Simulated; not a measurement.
# C5H12S (3-methyl-2-butanethiol): levels of theory compared

We compute a comparison of 6 runs (HF/3-21G, BLYP/6-31G*, CAM-B3LYP/6-31G*, PBE0/6-31G*, r2SCAN/6-31G*, MP2/6-31G*) of C5H12S (3-methyl-2-butanethiol). 

The calculation is run with an electronic-structure code.

40 further runs of the same task are left out: 40 set aside as unsound or not needed. Runs told in other sessions of the task aren't counted.

## Step 1: The system as given

The species is C5H12S (18 atoms), meant as a singlet with charge 0. As SMILES, `CC(C)C(C)S`. One bond was lengthened or shortened from a relaxed shape.

Some bond lengths: C1–C2 1.524 Å, C2–C3 1.523 Å, C2–C4 1.533 Å, C4–C5 1.517 Å, C4–S6 1.830 Å, C1–H7 1.091 Å, C1–H8 1.095 Å, C1–H9 1.092 Å, C2–H10 1.263 Å, C3–H11 1.095 Å, C3–H12 1.092 Å, C3–H13 1.091 Å, C4–H14 1.096 Å, C5–H15 1.092 Å, C5–H16 1.092 Å, C5–H17 1.093 Å. Some angles: C1–C2–C3 109.7°, C1–C2–C4 111.2°, C3–C2–C4 111.9°, C2–C4–C5 113.5°, C2–C4–S6 108.0°, C5–C4–S6 110.3°, C1–C2–H10 108.3°, C3–C2–H10 108.4°, C4–C2–H10 107.1°, C2–C1–H7 112.6°.

## Step 2: The energy at HF/3-21G (run 1)

The input, input.yaml:

```yaml
crystal:
  periodic: [false, false, false]
  atoms:
    - symbol: C
      position_ang: [0.133955, -1.070379, 1.393844]
    - symbol: C
      position_ang: [0.583525, -0.211679, 0.217534]
    - symbol: C
      position_ang: [1.677065, -0.934589, -0.558066]
    - symbol: C
      position_ang: [-0.602125, 0.163731, -0.679066]
    - symbol: C
      position_ang: [-1.718135, 0.876821, 0.060724]
    - symbol: S
      position_ang: [0.029295, 1.211761, -2.040196]
    - symbol: H
      position_ang: [-0.547535, -0.542399, 2.061974]
    - symbol: H
      position_ang: [-0.368415, -1.978229, 1.044394]
    - symbol: H
      position_ang: [0.999015, -1.380219, 1.984514]
    - symbol: H
      position_ang: [1.061060, 0.865500, 0.671470]
    - symbol: H
      position_ang: [1.291035, -1.861299, -0.994316]
    - symbol: H
      position_ang: [2.504745, -1.197589, 0.104614]
    - symbol: H
      position_ang: [2.079605, -0.328609, -1.371426]
    - symbol: H
      position_ang: [-0.989635, -0.756469, -1.130316]
    - symbol: H
      position_ang: [-2.161565, 0.229881, 0.821104]
    - symbol: H
      position_ang: [-2.517045, 1.170181, -0.623176]
    - symbol: H
      position_ang: [-1.342545, 1.780811, 0.546524]
    - symbol: H
      position_ang: [-1.171335, 1.573951, -2.516766]
basis:
  gaussian: {orbitals: 3-21G.json}
total_charge: 0
hamiltonian: {xc: hf}
accuracy: high
output: {orbitals: {seedname: orbitals}}
```

The basis set 3-21G is read from a file made from the Basis Set Exchange's data (not shown).

Run with:

```
$ dft run input.yaml --threads 1 --pin off --max-ram 3480MiB --events-out events.jsonl --progress --plain --runs-dir runs
```

Output:

```text
Warning: RAYON_NUM_THREADS=1 ignored (pool sized by the plan → 1); use --threads N
Functional definition: HF
  name "HF"
  exchange = exact_x
  correlation = 0
2098 factors; integrals over basis functions are off by at most 1.3e-8 eV
mean field evaluation 1: about -16073.2078 eV, gradient 2.8e1 eV
mean field evaluation 2: about -16073.9254 eV, gradient 2.8e1 eV
mean field evaluation 4: about -16076.1673 eV, gradient 2.4e0 eV
mean field evaluation 8: about -16076.1814 eV, gradient 9.8e-2 eV
mean field evaluation 16: about -16076.1815 eV, gradient 2.3e-8 eV
mean field -16076.18145343 eV, -590.7887715864 hartree, gradient 2.3e-8 eV, S^2 0.000000; 0 other end points of the search recorded, 0 dependent functions left out
reference -16076.18145343 eV, -590.7887715864 hartree; 29, 29 occupied and 53, 53 virtual orbitals, 2098 factors
Total energy: -16076.18145343 eV, -590.7887715864 hartree
```

It took 1.7 s on 1 thread of Intel Xeon 6975P-C (Granite Rapids), shared host; peak memory 0.27 GiB.

## Step 3: A single-point energy at BLYP/6-31G(d) (spherical functions) (run 2)

The input, in.yaml:

```yaml
crystal:
  periodic: [false, false, false]
  atoms:
    - {symbol: C, position_ang: [0.133955, -1.070379, 1.393844]}
    - {symbol: C, position_ang: [0.583525, -0.211679, 0.217534]}
    - {symbol: C, position_ang: [1.677065, -0.934589, -0.558066]}
    - {symbol: C, position_ang: [-0.602125, 0.163731, -0.679066]}
    - {symbol: C, position_ang: [-1.718135, 0.876821, 0.060724]}
    - {symbol: S, position_ang: [0.029295, 1.211761, -2.040196]}
    - {symbol: H, position_ang: [-0.547535, -0.542399, 2.061974]}
    - {symbol: H, position_ang: [-0.368415, -1.978229, 1.044394]}
    - {symbol: H, position_ang: [0.999015, -1.380219, 1.984514]}
    - {symbol: H, position_ang: [1.061060, 0.865500, 0.671470]}
    - {symbol: H, position_ang: [1.291035, -1.861299, -0.994316]}
    - {symbol: H, position_ang: [2.504745, -1.197589, 0.104614]}
    - {symbol: H, position_ang: [2.079605, -0.328609, -1.371426]}
    - {symbol: H, position_ang: [-0.989635, -0.756469, -1.130316]}
    - {symbol: H, position_ang: [-2.161565, 0.229881, 0.821104]}
    - {symbol: H, position_ang: [-2.517045, 1.170181, -0.623176]}
    - {symbol: H, position_ang: [-1.342545, 1.780811, 0.546524]}
    - {symbol: H, position_ang: [-1.171335, 1.573951, -2.516766]}
basis:
  gaussian: {orbitals: 6-31G_st_-spherical.json}
hamiltonian: {xc: {name: BLYP}}
accuracy: high
output: {orbitals: {seedname: orbitals}}
```

The basis set 6-31G* is read from a file made from the Basis Set Exchange's data (not shown).

Run with:

```
$ dft run in.yaml --threads 1 --pin off --max-ram 3480MiB --events-out events.jsonl --progress --plain --runs-dir runs
```

Output:

```text
Warning: RAYON_NUM_THREADS=1 ignored (pool sized by the plan → 1); use --threads N
Functional definition: BLYP
  name "BLYP"
  parameter beta = 0.0042
  parameter a = 0.04918
  parameter b = 0.132
  parameter c = 0.2533
  parameter d = 0.349
  exchange = b88_x(beta = beta)
  correlation = lyp_c(a = a, b = b, c = c, d = d)
2906 factors; integrals over basis functions are off by at most 4.7e-9 eV
mean field evaluation 1: about -16196.7674 eV, gradient 7.6e1 eV
mean field evaluation 2: about -16172.6422 eV, gradient 1.2e2 eV
mean field evaluation 4: about -16211.4488 eV, gradient 7.4e0 eV
mean field evaluation 8: about -16211.5505 eV, gradient 5.0e-1 eV
mean field evaluation 16: about -16211.5511 eV, gradient 4.0e-5 eV
mean field -16211.55106470 eV, -595.7635130438 hartree, gradient 4.7e-8 eV, S^2 0.000000; 0 other end points of the search recorded, 0 dependent functions left out
reference -16211.55112386 eV, -595.7635152177 hartree; 29, 29 occupied and 83, 83 virtual orbitals, 2906 factors
Total energy: -16211.55112386 eV, -595.7635152177 hartree
```

Wall time 8.7 s (1 thread of Intel Xeon 6975P-C (Granite Rapids), shared host); peak memory 0.41 GiB.

Runs 3 to 5 aren't shown in full; the table further down has their settings and results.

## Step 4: The energy at MP2/6-31G(d) (spherical functions) (run 6)

The input, run.yaml:

```yaml
crystal:
  periodic: [false, false, false]
  atoms:
    - {symbol: C, position_ang: [0.133955, -1.070379, 1.393844]}
    - {symbol: C, position_ang: [0.583525, -0.211679, 0.217534]}
    - {symbol: C, position_ang: [1.677065, -0.934589, -0.558066]}
    - {symbol: C, position_ang: [-0.602125, 0.163731, -0.679066]}
    - {symbol: C, position_ang: [-1.718135, 0.876821, 0.060724]}
    - {symbol: S, position_ang: [0.029295, 1.211761, -2.040196]}
    - {symbol: H, position_ang: [-0.547535, -0.542399, 2.061974]}
    - {symbol: H, position_ang: [-0.368415, -1.978229, 1.044394]}
    - {symbol: H, position_ang: [0.999015, -1.380219, 1.984514]}
    - {symbol: H, position_ang: [1.061060, 0.865500, 0.671470]}
    - {symbol: H, position_ang: [1.291035, -1.861299, -0.994316]}
    - {symbol: H, position_ang: [2.504745, -1.197589, 0.104614]}
    - {symbol: H, position_ang: [2.079605, -0.328609, -1.371426]}
    - {symbol: H, position_ang: [-0.989635, -0.756469, -1.130316]}
    - {symbol: H, position_ang: [-2.161565, 0.229881, 0.821104]}
    - {symbol: H, position_ang: [-2.517045, 1.170181, -0.623176]}
    - {symbol: H, position_ang: [-1.342545, 1.780811, 0.546524]}
    - {symbol: H, position_ang: [-1.171335, 1.573951, -2.516766]}
basis:
  gaussian: {orbitals: 6-31G_st_-spherical.json}
accuracy: high
correlation: {method: mp2, frozen_orbitals: {C: 1, H: 0, S: 5}}
```

The basis set 6-31G* is read from a file made from the Basis Set Exchange's data (not shown).

Run with:

```
$ dft run run.yaml --threads 1 --pin off --max-ram 3480MiB --events-out events.jsonl --progress --plain --runs-dir runs
```

Output:

```text
Warning: RAYON_NUM_THREADS=1 ignored (pool sized by the plan → 1); use --threads N
[... 4 set-up lines as earlier in the session ...]
2906 factors; integrals over basis functions are off by at most 4.7e-9 eV
mean field evaluation 1: about -16155.4636 eV, gradient 3.1e1 eV
mean field evaluation 2: about -16155.4635 eV, gradient 3.1e1 eV
mean field evaluation 4: about -16158.5743 eV, gradient 3.4e0 eV
mean field evaluation 8: about -16158.6119 eV, gradient 1.2e-4 eV
mean field -16158.61188876 eV, -593.8180342114 hartree, gradient 1.8e-8 eV, S^2 0.000000; 0 other end points of the search recorded, 0 dependent functions left out
10 core orbitals not correlated: weight in the atoms' cores, before any rotation towards them, 1.000 or more for the frozen orbitals, at most 0.000 for the correlated occupied ones
reference -16158.61188876 eV, -593.8180342114 hartree; 19, 19 occupied and 83, 83 virtual orbitals, 2906 factors
second order -21.27279444 eV of doubles, -0.00000000 eV of singles
Total energy: -16179.88468320 eV, -594.5997949879 hartree
```

Wall time 5.7 s (1 thread of Intel Xeon 6975P-C (Granite Rapids), shared host); peak memory 0.45 GiB.

## Step 5: The series

| run | level | frozen core orbitals | energy (Eh) | HOMO energy (eV) | LUMO energy (eV) | HOMO–LUMO gap (eV) | wall time |
| --- | --- | --- | --- | --- | --- | --- | --- |
| 1 | HF/3-21G | – | -590.788772 | -9.60 | 5.20 | 14.80 | 1.7 s |
| 2 | BLYP/6-31G* (spherical functions) | – | -595.763515 | -5.06 | 0.23 | 5.29 | 8.7 s |
| 3 | CAM-B3LYP/6-31G* (spherical functions) | – | -595.796104 | -7.88 | 2.26 | 10.14 | 13 s |
| 4 | PBE0/6-31G* (spherical functions) | – | -595.530494 | -6.55 | 1.06 | 7.60 | 11 s |
| 5 | r2SCAN/6-31G* (spherical functions) | – | -595.753892 | -5.56 | 0.29 | 5.85 | 14 s |
| 6 | MP2/6-31G* (spherical functions) | 10 | -594.599795 | – | – | – | 5.7 s |

## Step 6: Summary of results

| quantity | value |
| --- | --- |
| run 6: total energy | -594.59979 Eh |
| run 6: correlation energy (10 core orbitals frozen) | -781.8 mEh |

Over runs 1, 2, 3, 4, 5 the HOMO–LUMO gap runs from 5.29 eV (BLYP/6-31G*) to 14.80 eV (HF/3-21G). The two ends differ in method and basis. Totals of different functionals can't be ranked against each other. All runs together took 55 s, the longest 14 s.
